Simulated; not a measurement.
The input, for the program:

```yaml
crystal:
  periodic: [false, false, false]
  atoms:
    - {symbol: Si, position_ang: [0.000000, -0.076274, 1.279539]}
    - {symbol: Al, position_ang: [0.000000, 0.004092, -1.365762]}
    - {symbol: H, position_ang: [0.000000, 2.015754, 0.906651]}
basis:
  gaussian: {orbitals: 6-31G}
magnetization: {spin_polarized: true, initial_magnetization: 0}
hamiltonian: {xc: {name: PBE0}}
output: {forces: true, orbitals: {seedname: orbitals}}
```

```sh
$ dft run in.yaml --threads 1 --pin off --events-out ev --progress --plain --max-ram 2393MiB
```

Output:

```
310 factors; integrals over basis functions are off by at most 2.0e-4 eV
mean field evaluation 1: about -14476.2468 eV, gradient 1.0e1 eV
mean field evaluation 2: about -14459.5489 eV, gradient 3.8e1 eV
mean field evaluation 4: about -14478.0328 eV, gradient 9.2e-1 eV
mean field evaluation 8: about -14478.0431 eV, gradient 7.5e-3 eV
mean field evaluation 16: about -14478.0431 eV, gradient 3.3e-6 eV
mean field evaluation 32: about -14479.0728 eV, gradient 5.1e-3 eV
mean field evaluation 64: about -14479.0726 eV, gradient 4.3e-5 eV
mean field evaluation 96: about -14478.5879 eV, gradient 1.9e-1 eV
mean field evaluation 128: about -14478.0423 eV, gradient 2.8e-1 eV
mean field -14479.07275740 eV, -532.0961095666 hartree, gradient 4.1e-9 eV, S^2 1.006821; 10 other end points of the search recorded, 0 dependent functions left out
the calculation of the forces begins
reference -14479.07278121 eV, -532.0961104416 hartree; 14, 14 occupied and 14, 14 virtual orbitals, 310 factors
Total energy: -14479.07278121 eV, -532.0961104416 hartree
Atom 0 at     0.000000    -0.076274     1.279539 Å, force     0.000000     2.107389    -0.888140 eV/Å
Atom 1 at     0.000000     0.004092    -1.365762 Å, force    -0.000000     0.184450     0.741347 eV/Å
Atom 2 at     0.000000     2.015754     0.906651 Å, force     0.000000    -2.291839     0.146793 eV/Å
Dipole moment:     0.031611    -0.251620    -0.518034 e Å
```

Forces (eV/Å):
```
Si   0.000  2.107 -0.888
Al   0.000  0.184  0.741
H    0.000 -2.292  0.147
```

Ran on 1 thread of Arm Neoverse V1, shared host: 9 s wall, 0.09 GiB peak host memory.
